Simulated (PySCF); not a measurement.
# UHF/def2-SVP (density fitting with def2-universal-jkfit) run of C3H2FO (SMILES O=[C]/C=C/F)

What is the vertical doublet–quartet gap of C3H2FO at UHF/def2-SVP (density fitting with def2-universal-jkfit)? Input form: a Python script.

Program for the calculation: PySCF 2.14.0.

2 further runs of the same task are left out: 2 set aside as unsound or not needed.

### 1 The molecule

C3H2FO: 7 atoms, total charge 0, spin state doublet. SMILES: `O=[C]/C=C/F`. The shape is that of a GFN2-xTB optimisation. This is one conformer, not always the lowest.

Bond lengths: O1–C2 1.166 Å, C2–C3 1.325 Å, C3–C4 1.389 Å, C4–F5 1.346 Å, C3–H6 1.083 Å, C4–H7 1.073 Å. Angles: O1–C2–C3 177.8°, C2–C3–C4 127.7°, C3–C4–F5 118.6°, C2–C3–H6 115.3°, C4–C3–H6 117.0°, C3–C4–H7 127.0°, F5–C4–H7 114.4°.

### 2 A single-point energy at UHF/def2-SVP (density fitting with def2-universal-jkfit)

Input file start.xyz:

```xyz
7

O     -1.010980    -2.147980     0.987550
C     -0.707920    -1.098670     0.578960
C     -0.406520     0.112670     0.135760
C      0.778270     0.530630    -0.455700
F      0.885440     1.813770    -0.846400
H     -1.185490     0.856020     0.253470
H      1.647190    -0.066440    -0.653640
```

Input file input.py:

```python
from pyscf import gto, scf

mol = gto.M(
    atom='start.xyz',
    verbose=3,
    max_memory=1860,
    basis='def2-svp',
    spin=1,
)

hf = scf.UHF(mol)
hf = hf.density_fit(auxbasis='def2-universal-jkfit')
hf.conv_tol = 1e-10
hf.kernel()
if not hf.converged:
    hf = hf.newton().run(hf.mo_coeff, hf.mo_occ)

energy = hf.e_tot
print('E(%s) = %.9f' % ('HF', energy))
```

Command:

```
$ OMP_NUM_THREADS=1 python input.py
```

Output:

```text
converged SCF energy = -288.757373505217  <S^2> = 0.86224715  2S+1 = 2.1092626
E(HF) = -288.757373505
```

Wall time 2.2 s (1 thread of Arm Neoverse V1, shared host); peak memory 0.13 GiB.

### 3 The quartet at the same level

Input file run.py:

```python
from pyscf import gto

mol = gto.M(
    atom='''
O       -1.010980      -2.147980       0.987550
C       -0.707920      -1.098670       0.578960
C       -0.406520       0.112670       0.135760
C        0.778270       0.530630      -0.455700
F        0.885440       1.813770      -0.846400
H       -1.185490       0.856020       0.253470
H        1.647190      -0.066440      -0.653640
''',
    basis='def2-svp',
    charge=0,
    spin=3,
    max_memory=1860,
    verbose=3,
)

myscf = mol.UHF()
myscf = myscf.density_fit(auxbasis='def2-universal-jkfit')
myscf.conv_tol = 1e-10
myscf.kernel()
if not myscf.converged:
    myscf = myscf.newton().run(myscf.mo_coeff, myscf.mo_occ)

e_final = myscf.e_tot
print('Final energy', e_final)
```

Command:

```
$ OMP_NUM_THREADS=1 python run.py
```

Output:

```text
WARN: HOMO 0.0153334409320633 >= LUMO -0.286325936393559

converged SCF energy = -288.619429968115  <S^2> = 3.8177398  2S+1 = 4.0337277
Final energy -288.6194299681147
```

Wall time 2.4 s (1 thread of Arm Neoverse V1, shared host); peak memory 0.15 GiB.

### 4 Results

At UHF/def2-SVP (density fitting with def2-universal-jkfit):

```
                                        quantity          value
                           doublet: total energy  -288.75737 Eh
                          doublet: dipole moment         0.20 D
     doublet: HOMO energy (highest over α and β)       -8.24 eV
      doublet: LUMO energy (lowest over α and β)        2.88 eV
                                   doublet: ⟨S²⟩          0.862
                           quartet: total energy  -288.61943 Eh
                          quartet: dipole moment         1.53 D
     quartet: HOMO energy (highest over α and β)       -7.46 eV
      quartet: LUMO energy (lowest over α and β)       -0.86 eV
                                   quartet: ⟨S²⟩          3.818
vertical energy of the quartet above the doublet       3.754 eV
```

In words: At this shape the quartet lies 3.75 eV (87 kcal/mol) above the doublet. ⟨S²⟩ (doublet) is 0.86 where a pure doublet has 0.75: the reference is spin-contaminated. Mulliken charges (quartet) run from -0.32 on F5 to +0.32 on C4.
